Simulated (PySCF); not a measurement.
From one molecule to another.

First species: C3H13NP2Si.
SMILES: `N(CC)([SiH](P)P)C`

Second species: Oxalyl fluoride, C2F2O2.
InChI=1S/C2F2O2/c3-1(5)2(4)6

Levels: PBE0/pcSseg-1 for dipole moment, HOMO energy, LUMO energy and HOMO–LUMO gap; GFN2-xTB for rotational constant A and rotational constant C. Geometries: GFN2-xTB. All species are isolated and taken at one optimised geometry, non-relativistic unless stated. Electronic properties by PySCF.

The conformers computed, where there is a choice (atom-mapped SMILES and torsion angles):
- `[CH3:1][CH2:2][N:3]([CH3:4])[SiH:5]([PH2:6])[PH2:7]`: C1–C2–N3–C4 70°, C2–N3–Si5–P6 93°, H–P6–Si5–N3 78°, H–P6–Si5–N3 171°, H–P7–Si5–N3 96°, H–P7–Si5–N3 -172°
- `[O:1]=[C:2]([F:3])[C:4](=[O:5])[F:6]`: O1–C2–C4–O5 180°

(1) Which has the higher LUMO energy?

(2) Which of the two has the higher HOMO energy, and by how much?

(3) Which has the higher dipole moment?

(4) Which has the higher rotational constant A?

(5) Which has the higher rotational constant C?

Results:

(1) The first: 0.15 eV against -3.41 eV, a difference of 3.56 eV.

(2) The first: -6.29 eV against -9.87 eV, a difference of 3.58 eV.

(3) The first: 0.92 D against 0.00 D, a difference of 0.92 D.

(4) The second: 5.987 GHz against 1.359 GHz, a difference of 4.628 GHz.

(5) The second: 2.201 GHz against 0.852 GHz, a difference of 1.349 GHz.

On the first: The dipole matches unit charges of opposite sign 0.19 Å apart (1 e·Å = 4.8032 D). A dipole of 0.92 D is allowed in C1, and pure rotational transitions are dipole-allowed.

On the second: Point group C2h forbids a permanent dipole, so the rigid molecule has no electric-dipole pure rotational spectrum.

Timing: of two timed runs behind this (PBE0/pcSseg-1 NMR shielding; inputs of 6 to 20 atoms), the shorter needed 6.2 s of wall time and the longer 89 s, on one thread of Intel Xeon at 2.7 GHz (where recorded). Some hosts were shared with other jobs, which can slow a run.
